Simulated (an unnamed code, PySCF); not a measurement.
Wanted: the gas-phase enthalpy of formation of COCC[SiH3] [2-methoxyethylsilane] at 298 K. Reaction (SMILES): COCC[SiH3] + 2 C (CH4) + O (H2O) -> CC (C2H6) [ethane] + 2 CO (CH4O) + C[SiH3]; bond separation energy.

Structures are relaxed separately at B3LYP-D3(BJ)/def2-TZVP in the unnamed code, one conformer each, not searched for the lowest. Valence correlation only, unless marked. UHF or UKS for open shells. No spin-orbit coupling. No relativistic terms. Basis-set limits of correlation are two-point, X^-3; Hartree-Fock from the larger set. [CCSD(T)-MP2]/basis is that difference in the basis named. Thermal terms are rigid-rotor harmonic-oscillator values from B3LYP-D3(BJ) frequencies (unnamed code or PySCF) at 298.15 K and 1 atm. 1 Eh = 627.5095 kcal/mol. PBE is always shown; the other two functionals were drawn at random. The atomisation route leaves out scalar relativity and anharmonic zero-point terms, the atoms' spin-orbit terms, and in the frozen-core level the core correlation. Atomic data: G2/97 table in ASE, which holds older values for B and Si.

Tabulated enthalpies of formation of the partners: C (CH4) -17.8 kcal/mol, ATcT 1.112; CC (C2H6) -20.0 kcal/mol, ATcT 1.112; CO (CH4O) -48.0 kcal/mol, ATcT 1.112; C[SiH3] -7.0 kcal/mol, G2/97 table; O (H2O) -57.8 kcal/mol, ATcT 1.112. G2/97 and CRC values are older and not checked against later work.

| level | computed ΔH of the reaction (kcal/mol) | ΔHf by atomisation and measured atoms (kcal/mol) |
|---|---|---|
| PBE/def2-TZVPD (unnamed code) | 9.3 | -49.7 |
| B3LYP-D3(BJ)/def2-TZVPD (unnamed code + dftd3) | 10.3 | -42.4 |
| wB97M-V/def2-TZVPD (unnamed code) | 10.7 | -42.9 |
| RI-MP2/CBS(cc-pV(T+d)Z,cc-pV(Q+d)Z)+[CCSD(T)-MP2]/cc-pV(T+d)Z (unnamed code) | 11.3 | -43.4 |

Q: Derive ΔHf from the reaction at each level, and compare how far the levels part by the two routes.

A: 
The partners sum to -29.6 kcal/mol (products minus other reactants), so ΔHf = (-29.6 - ΔH):
- PBE/def2-TZVPD: -38.9
- B3LYP-D3(BJ)/def2-TZVPD: -39.9
- wB97M-V/def2-TZVPD: -40.3
- RI-MP2/CBS(cc-pV(T+d)Z,cc-pV(Q+d)Z)+[CCSD(T)-MP2]/cc-pV(T+d)Z: -40.9
All levels span 2.0 kcal/mol by the reaction and 7.3 by atomisation; without PBE they span 1.0 and 1.0. The target has no sound value in the tables used.
